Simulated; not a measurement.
Input (wB97X/def2-TZVPD):

Input:
```yaml
crystal:
  periodic: [false, false, false]
  atoms:
    - {symbol: Si, position_ang: [0.04390558, -0.06769682, -0.01869154]}
    - {symbol: H, position_ang: [-0.15716933, 1.17845905, -0.86390070]}
    - {symbol: H, position_ang: [-0.74566751, 0.21360056, 1.24825763]}
    - {symbol: H, position_ang: [1.45766956, 0.44463684, 0.60925713]}
    - {symbol: H, position_ang: [-1.16951085, -0.88894093, -0.73193245]}
basis:
  gaussian:
    orbitals: def2-TZVPD
hamiltonian:
  xc: {name: wB97X}
total_charge: -1
magnetization: {spin_polarized: true, initial_magnetization: 1}
```

Output:

```
WARN dft: RAYON_NUM_THREADS=1 ignored (pool sized by the plan → 1); use --threads N
Functional definition: wB97X
integrals: 0.02 GiB planned
488 factors; their error is unknown
integrals: 0.05 GiB planned
214 factors; integrals over basis functions are off by at most 1.2e-5 eV
mean field: 0.30 GiB planned
mean field evaluation 1: about -7940.4739 eV, gradient 7.3e0 eV
mean field evaluation 2: about -7940.8520 eV, gradient 3.5e0 eV
mean field evaluation 4: about -7940.9255 eV, gradient 3.0e-1 eV
mean field evaluation 8: about -7940.9302 eV, gradient 7.2e-2 eV
mean field evaluation 16: about -7940.9306 eV, gradient 3.7e-5 eV
mean field -7940.93055543 eV, -291.8238153560 hartree, gradient 3.7e-5 eV, S^2 0.756145; 0 other end points of the search recorded, 0 dependent functions left out
reference -7940.93053775 eV, -291.8238147063 hartree; 10, 9 occupied and 69, 70 virtual orbitals, 488 factors
Total energy: -7940.93053775 eV, -291.8238147063 hartree
```
